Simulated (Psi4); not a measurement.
**UMP2/aug-cc-pVTZ run of SiCl (SMILES [Si]Cl)**

What is the energy change on altering one bond length of SiCl at UMP2/aug-cc-pVTZ? 

The calculation is run with Psi4 1.11.

4 further runs of the same task are left out: 2 that didn't finish, 2 set aside as unsound or not needed.

### 1 The system as given

SiCl has 2 atoms, charge 0, and is taken as a doublet. SMILES: `[Si]Cl`. Geometry: relaxed at PBE0-D4/def2-TZVP.

Bond lengths: Si1–Cl2 2.067 Å.

### 2 A single-point energy at UMP2/aug-cc-pVTZ

The input, run.py:

```python
import psi4

psi4.set_memory('1600 MB')
psi4.set_num_threads(1)
psi4.set_output_file('output.dat', False)

mol = psi4.geometry("""
0 2
Si     0.881810    -0.293660     0.452120
Cl    -0.881810     0.293660    -0.452120
symmetry c1
""")

psi4.set_options({
    'reference': 'uhf',
    'puream': True,
    'e_convergence': 1e-09,
    'd_convergence': 1e-08,
    'scf_type': 'pk',
    'num_frozen_docc': 10,
    'mp2_type': 'conv',
    'maxiter': 100,
})

result = psi4.energy("mp2/aug-cc-pVTZ")
print(f'total energy {result:.8f} hartree = {result * 27.211386:.5f} eV')
```

The run is started by

```
python run.py
```

output.dat:

```text
Psi4 1.11 release

   => Loading Basis Set <=

    Name: AUG-CC-PVTZ
    Role: ORBITAL
    Keyword: BASIS

         ---------------------------------------------------------
                                   SCF
                              UHF Reference
                        1 Threads,   1525 MiB Core
         ---------------------------------------------------------

  ==> Geometry <==

    Molecular point group: c1
    Full point group: C_inf_v

    Geometry (in Angstrom), charge = 0, multiplicity = 2:

       Center              X                  Y                   Z               Mass
    ------------   -----------------  -----------------  -----------------  -----------------
         SI           0.000000000000     0.000000000000     1.148361670165    27.976926534650
         CL          -0.000000000000    -0.000000000000    -0.918749905053    34.968852682000

  Running in c1 symmetry.

  Rotational constants: A = ************  B =      0.25384  C =      0.25384 [cm^-1]
  Rotational constants: A = ************  B =   7609.82360  C =   7609.82360 [MHz]
  Nuclear repulsion =   60.927613994992669

  Charge       = 0
  Multiplicity = 2
  Electrons    = 31
  Nalpha       = 16
  Nbeta        = 15

  ==> Algorithm <==

  SCF Algorithm Type is PK.
  DIIS enabled.
  MOM disabled.
  Fractional occupation disabled.
  Guess Type is SAD.
  Energy threshold   = 1.00e-09
  Density threshold  = 1.00e-08
  Integral threshold = 1.00e-12

  ==> Primary Basis <==

  Basis Set: AUG-CC-PVTZ
    Blend: AUG-CC-PVTZ
    Number of shells: 32
    Number of basis functions: 100
    Number of Cartesian functions: 118
    Spherical Harmonics?: true
    Max angular momentum: 3

  ==> Integral Setup <==

  Using in-core PK algorithm.
   Calculation information:
      Number of atoms:                   2
      Number of AO shells:              32
      Number of primitives:            128
      Number of atomic orbitals:       118
      Number of basis functions:       100

      Integral cutoff                 1.00e-12
      Number of threads:                 1

  Performing in-core PK
  Using 25507550 doubles for integral storage.
  We computed 139656 shell quartets total.
  Whereas there are 139656 unique shell quartets.

  ==> DiskJK: Disk-Based J/K Matrices <==

    J tasked:                  Yes
    K tasked:                  Yes
    wK tasked:                  No
    Memory [MiB]:             1144
    Schwarz Cutoff:          1E-12

  Minimum eigenvalue in the overlap matrix is 5.3626023604E-04.
  Reciprocal condition number of the overlap matrix is 1.1151805848E-04.
    Using symmetric orthogonalization.

  ==> Pre-Iterations <==

  SCF Guess: Superposition of Atomic Densities via on-the-fly atomic UHF (no occupation information).

   -------------------------
    Irrep   Nso     Nmo
   -------------------------
     A        100     100
   -------------------------
    Total     100     100
   -------------------------

  ==> Iterations <==

                        Total Energy        Delta E     RMS |[F,P]|

   @UHF iter SAD:  -747.89937208778122   -7.47899e+02   0.00000e+00
   @UHF iter   1:  -748.43559497139006   -5.36223e-01   1.66688e-03 ADIIS/DIIS
   @UHF iter   2:  -748.45037952753955   -1.47846e-02   5.77246e-04 ADIIS/DIIS
   @UHF iter   3:  -748.45302558080198   -2.64605e-03   2.21220e-04 ADIIS/DIIS
   @UHF iter   4:  -748.45386371598511   -8.38135e-04   8.55701e-05 DIIS
   @UHF iter   5:  -748.45404125437881   -1.77538e-04   3.12605e-05 DIIS
   @UHF iter   6:  -748.45407206684843   -3.08125e-05   1.41276e-05 DIIS
   @UHF iter   7:  -748.45407983819882   -7.77135e-06   6.03363e-06 DIIS
   @UHF iter   8:  -748.45408110686606   -1.26867e-06   2.47222e-06 DIIS
   @UHF iter   9:  -748.45408130002534   -1.93159e-07   8.31176e-07 DIIS
   @UHF iter  10:  -748.45408131767897   -1.76536e-08   2.66317e-07 DIIS
   @UHF iter  11:  -748.45408131934312   -1.66415e-09   6.63705e-08 DIIS
   @UHF iter  12:  -748.45408131943873   -9.56106e-11   1.96148e-08 DIIS
   @UHF iter  13:  -748.45408131944725   -8.52651e-12   5.34916e-09 DIIS
  Energy and wave function converged.

  ==> Post-Iterations <==

   @Spin Contamination Metric:   2.544963638E-02
   @S^2 Expected:                7.500000000E-01
   @S^2 Observed:                7.754496364E-01
   @S   Expected:                5.000000000E-01
   @S   Observed:                5.000000000E-01

    Orbital Energies [Eh]
    ---------------------

    Alpha Occupied:

       1A   -104.839741     2A    -68.844883     3A    -10.565830
       4A     -8.032241     5A     -8.031864     6A     -8.030880
       7A     -6.187412     8A     -4.296978     9A     -4.286298
      10A     -4.285564    11A     -1.106492    12A     -0.657451
      13A     -0.503109    14A     -0.485023    15A     -0.448120
      16A     -0.290121

    Alpha Virtual:

      17A     -0.001664    18A      0.046404    19A      0.060955
      20A      0.065356    21A      0.074297    22A      0.112298
      23A      0.135426    24A      0.137723    25A      0.139910
      26A      0.144753    27A      0.145834    28A      0.195203
      29A      0.197651    30A      0.236946    31A      0.257301
      32A      0.356966    33A      0.361480    34A      0.362745
      35A      0.384622    36A      0.389845    37A      0.429209
      38A      0.439108    39A      0.439982    40A      0.451364
      41A      0.454325    42A      0.481950    43A      0.482444
      44A      0.537970    45A      0.541220    46A      0.543426
      47A      0.571343    48A      0.571797    49A      0.625841
      50A      0.626708    51A      0.656311    52A      0.730144
      53A      0.781679    54A      0.786216    55A      0.903810
      56A      0.936386    57A      0.936411    58A      0.982076
      59A      0.983320    60A      1.018690    61A      1.199979
      62A      1.199979    63A      1.259193    64A      1.259211
      65A      1.286687    66A      1.286714    67A      1.327115
      68A      1.340630    69A      1.347980    70A      1.410991
      71A      1.410999    72A      1.417926    73A      1.485209
      74A      1.490488    75A      1.518068    76A      1.518285
      77A      1.617547    78A      1.706254    79A      1.712534
      80A      1.847347    81A      2.529046    82A      2.530334
      83A      2.544275    84A      2.544280    85A      2.643323
      86A      2.676369    87A      2.676547    88A      2.810463
      89A      2.810924    90A      2.814142    91A      2.975280
      92A      3.062548    93A      3.062548    94A      3.137518
      95A      3.137526    96A      3.264403    97A      3.268196
      98A      3.300684    99A      4.090811   100A      6.119979

    Beta Occupied:

       1A   -104.838906     2A    -68.839710     3A    -10.564935
       4A     -8.031363     5A     -8.030735     6A     -8.028640
       7A     -6.181103     8A     -4.283807     9A     -4.283510
      10A     -4.269742    11A     -1.099272    12A     -0.615886
      13A     -0.484880    14A     -0.476983    15A     -0.410742

    Beta Virtual:

      16A      0.006835    17A      0.036781    18A      0.048110
      19A      0.064182    20A      0.077569    21A      0.100926
      22A      0.114809    23A      0.137790    24A      0.141008
      25A      0.142114    26A      0.157928    27A      0.159996
      28A      0.198342    29A      0.210099    30A      0.238570
      31A      0.264464    32A      0.358760    33A      0.364790
      34A      0.367580    35A      0.391165    36A      0.406162
      37A      0.455134    38A      0.459066    39A      0.483496
      40A      0.487437    41A      0.487849    42A      0.495197
      43A      0.497713    44A      0.542748    45A      0.543633
      46A      0.560735    47A      0.579219    48A      0.580885
      49A      0.627260    50A      0.640749    51A      0.664027
      52A      0.738249    53A      0.782487    54A      0.795121
      55A      0.909211    56A      0.939934    57A      0.939971
      58A      0.983216    59A      0.995398    60A      1.022882
      61A      1.200874    62A      1.200875    63A      1.283915
      64A      1.285212    65A      1.294667    66A      1.295119
      67A      1.335398    68A      1.341066    69A      1.368969
      70A      1.419131    71A      1.440659    72A      1.441060
      73A      1.487179    74A      1.508315    75A      1.531704
      76A      1.533281    77A      1.629118    78A      1.707881
      79A      1.729789    80A      1.851488    81A      2.532857
      82A      2.546604    83A      2.546632    84A      2.552584
      85A      2.646300    86A      2.677387    87A      2.689411
      88A      2.811126    89A      2.815216    90A      2.824020
      91A      2.977472    92A      3.065170    93A      3.065170
      94A      3.139570    95A      3.139584    96A      3.264839
      97A      3.272045    98A      3.303216    99A      4.095943
     100A      6.122040

    Final Occupation by Irrep:
              A
    DOCC [    15 ]
    SOCC [     1 ]
    NA   [    16 ]
    NB   [    15 ]

  @UHF Final Energy:  -748.45408131944725

   => Energetics <=

    Nuclear Repulsion Energy =             60.9276139949926687
    One-Electron Energy =               -1157.4311694196921962
    Two-Electron Energy =                 348.0494741052522158
    Total Energy =                       -748.4540813194472548

  UHF NO Occupations:
  HONO-2 :   14  A 1.9994954
  HONO-1 :   15  A 1.9878937
  HONO-0 :   16  A 1.0000000
  LUNO+0 :   17  A 0.0121063
  LUNO+1 :   18  A 0.0005046
  LUNO+2 :   19  A 0.0000888
  LUNO+3 :   20  A 0.0000748

Computation Completed

Properties will be evaluated at   0.000000,   0.000000,   0.000000 [a0]

Properties computed using the SCF density matrix

 Multipole Moments:

 ------------------------------------------------------------------------------------
     Multipole            Electronic (a.u.)      Nuclear  (a.u.)        Total (a.u.)
 ------------------------------------------------------------------------------------

 L = 1.  Multiply by 2.5417464519 to convert [e a0] to [Debye]
 Dipole X            :         -0.0000000            0.0000000           -0.0000000
 Dipole Y            :          0.0000000            0.0000000            0.0000000
 Dipole Z            :         -0.4675649            0.8660898            0.3985249
 Magnitude           :                                                    0.3985249

 ------------------------------------------------------------------------------------

	total time  =          7 seconds =       0.12 minutes
 MINTS: Wrapper to libmints.

   Calculation information:
      Number of threads:                 1
      Number of atoms:                   2
      Number of AO shells:              32
      Number of SO shells:              32
      Number of primitives:            128
      Number of atomic orbitals:       118
      Number of basis functions:       100

      Number of irreps:                  1
      Integral cutoff                 1.00e-12
      Number of functions per irrep: [ 100 ]

 OEINTS: Overlap, kinetic, potential, dipole, and quadrupole integrals
         stored in file 35.

      Computing two-electron integrals...done
      Computed 2523949 non-zero two-electron integrals.
        Stored in file 33.

  Module OCC Options:
  ----------------------------------------------------------------------------
  ACTIVE                        => (empty)
  BASIS_RELATIVISTIC            => (empty)
  BENCH                         => (empty)
  CACHELEVEL                    => (empty)
  CCL_ENERGY                    => (empty)
  CC_MAXITER                    => (empty)
  CC_TYPE                       => (empty)
  CEPA_OS_SCALE                 => (empty)
  CEPA_SOS_SCALE                => (empty)
  CEPA_SS_SCALE                 => (empty)
  CEPA_TYPE                     => (empty)
  CI_TYPE                       => (empty)
  CUBEPROP_BASIS_FUNCTIONS      => (empty)
  CUBEPROP_FILEPATH             => (empty)
  CUBEPROP_ISOCONTOUR_THRESHOLD => (empty)
  CUBEPROP_ORBITALS             => (empty)
  CUBEPROP_TASKS                => (empty)
  CUBIC_BASIS_TOLERANCE         => (empty)
  CUBIC_BLOCK_MAX_POINTS        => (empty)
  CUBIC_GRID_OVERAGE            => (empty)
  CUBIC_GRID_SPACING            => (empty)
  CUTOFF                        => (empty)
  DDX                           => (empty)
  DEBUG                         => (empty)
  DERTYPE                       => (empty)
  DF_BASIS_CC                   => (empty)
  DIE_IF_NOT_CONVERGED          => (empty)
  DIIS_MAX_VECS                 => (empty)
  DIIS_MIN_VECS                 => (empty)
  DKH_ORDER                     => (empty)
  DOCC                          => (empty)
  DO_DIIS                       => (empty)
  DO_LEVEL_SHIFT                => (empty)
  DO_SCS                        => (empty)
  DO_SOS                        => (empty)
  E3_SCALE                      => (empty)
  EA_POLES                      => (empty)
  EKT_EA                        => (empty)
  EKT_IP                        => (empty)
  EP_EA_POLES                   => (empty)
  EP_IP_POLES                   => (empty)
  EP_MAXITER                    => (empty)
  EXTERNAL_POTENTIAL_SYMMETRY   => (empty)
  E_CONVERGENCE                 => 1e-09           !
  FREEZE_CORE                   => (empty)
  FREEZE_CORE_POLICY            => (empty)
  FROZEN_DOCC                   => (empty)
  FROZEN_UOCC                   => (empty)
  INTEGRAL_PACKAGE              => (empty)
  IP_POLES                      => (empty)
  LEVEL_SHIFT                   => (empty)
  LITERAL_CFOUR                 => (empty)
  LS_THC_BASIS_TOLERANCE        => (empty)
  LS_THC_DF                     => (empty)
  LS_THC_PRUNING_SCHEME         => (empty)
  LS_THC_RADIAL_POINTS          => (empty)
  LS_THC_SPHERICAL_POINTS       => (empty)
  LS_THC_S_EPSILON              => (empty)
  LS_THC_WEIGHTS_TOLERANCE      => (empty)
  MAT_NUM_COLUMN_PRINT          => (empty)
  MAX_MOGRAD_CONVERGENCE        => (empty)
  MAX_RADIAL_MOMENT             => (empty)
  MBIS_D_CONVERGENCE            => (empty)
  MBIS_MAXITER                  => (empty)
  MBIS_PRUNING_SCHEME           => (empty)
  MBIS_RADIAL_POINTS            => (empty)
  MBIS_SPHERICAL_POINTS         => (empty)
  MOGRAD_DAMPING                => (empty)
  MOLDEN_WITH_VIRTUAL           => (empty)
  MO_MAXITER                    => (empty)
  MO_READ                       => (empty)
  MO_STEP_MAX                   => (empty)
  MO_WRITE                      => (empty)
  MP2_OS_SCALE                  => (empty)
  MP2_SOS_SCALE                 => (empty)
  MP2_SOS_SCALE2                => (empty)
  MP2_SS_SCALE                  => (empty)
  MP2_TYPE                      => CONV            !
  MP_TYPE                       => (empty)
  NAT_ORBS                      => (empty)
  NUM_FROZEN_DOCC               => 10              !
  NUM_FROZEN_UOCC               => (empty)
  NUM_GPUS                      => (empty)
  OCC_ORBS_PRINT                => (empty)
  OEPROP                        => (empty)
  OPT_METHOD                    => (empty)
  ORBITAL_OPTIMIZER_PACKAGE     => (empty)
  ORB_OPT                       => FALSE           !
  ORB_RESP_SOLVER               => (empty)
  ORTH_TYPE                     => (empty)
  OS_SCALE                      => (empty)
  PARENT_SYMMETRY               => (empty)
  PCG_BETA_TYPE                 => (empty)
  PCG_CONVERGENCE               => (empty)
  PCG_MAXITER                   => (empty)
  PCM                           => (empty)
  PE                            => (empty)
  PRINT                         => (empty)
  PRINT_NOONS                   => (empty)
  PROPERTIES                    => (empty)
  PROPERTIES_ORIGIN             => (empty)
  PUREAM                        => TRUE            !
  QC_MODULE                     => (empty)
  RAS1                          => (empty)
  RAS2                          => (empty)
  RAS3                          => (empty)
  RAS4                          => (empty)
  RELATIVISTIC                  => (empty)
  RELAXED                       => (empty)
  REMP_A                        => (empty)
  RESTRICTED_DOCC               => (empty)
  RESTRICTED_UOCC               => (empty)
  RMS_MOGRAD_CONVERGENCE        => (empty)
  R_CONVERGENCE                 => (empty)
  SCF_TYPE                      => PK              !
  SCREENING                     => (empty)
  SCS_TYPE                      => (empty)
  SOCC                          => (empty)
  SOS_TYPE                      => (empty)
  SPIN_SCALE_TYPE               => NONE            !
  SS_SCALE                      => (empty)
  SYMMETRIZE                    => (empty)
  TPDM_ABCD_TYPE                => (empty)
  WFN                           => (empty)
  WFN_TYPE                      => OMP2            !
  WRITER_FILE_LABEL             => (empty)
  ZORA_BASIS_TOLERANCE          => (empty)
  ZORA_NR_DEBUG                 => (empty)
  ZORA_PRUNING_SCHEME           => (empty)
  ZORA_RADIAL_POINTS            => (empty)
  ZORA_SPHERICAL_POINTS         => (empty)

 ==============================================================================
 ==============================================================================
 ==============================================================================

                             MP2

 ==============================================================================
 ==============================================================================
 ==============================================================================

	MO spaces per irreps...

	IRREP   FC   AOCC  BOCC  AVIR    BVIR  FV
	==========================================
	   A    10     6     5    84     85     0
	==========================================

	Computing MP2 energy using SCF MOs (Canonical MP2)...
	==============================================================================
	Nuclear Repulsion Energy (a.u.)    :    60.92761399499267
	SCF Energy (a.u.)                  :  -748.45408131944725
	REF Energy (a.u.)                  :  -748.45408131944725
	Alpha-Alpha Contribution (a.u.)    :    -0.03435175751767
	Alpha-Beta Contribution (a.u.)     :    -0.20327734898598
	Beta-Beta Contribution (a.u.)      :    -0.02898298283465
	Scaled_SS Correlation Energy (a.u.):    -0.02111158011744
	Scaled_OS Correlation Energy (a.u.):    -0.24393281878318
	SCS-MP2 Total Energy (a.u.)        :  -748.71912571834787
	SOS-MP2 Total Energy (a.u.)        :  -748.69801413823041
	SCSN-MP2 Total Energy (a.u.)       :  -748.56555046246729
	SCS-MP2-VDW Total Energy (a.u.)    :  -748.74594369632541
	SOS-PI-MP2 Total Energy (a.u.)     :  -748.73866960802764
	MP2 Correlation Energy (a.u.)      :    -0.26661208933830
	MP2 Total Energy (a.u.)            :  -748.72069340878556
	==============================================================================

	total time  =          3 seconds =       0.05 minutes
```

The script printed:

```text
total energy -748.72069341 hartree = -20373.72779 eV
```

Run time: 15 s. Hardware: 1 thread of Intel Xeon Platinum 8488C (Sapphire Rapids), shared host; peak memory 0.59 GiB.

(Continued in part 2 of 2.)
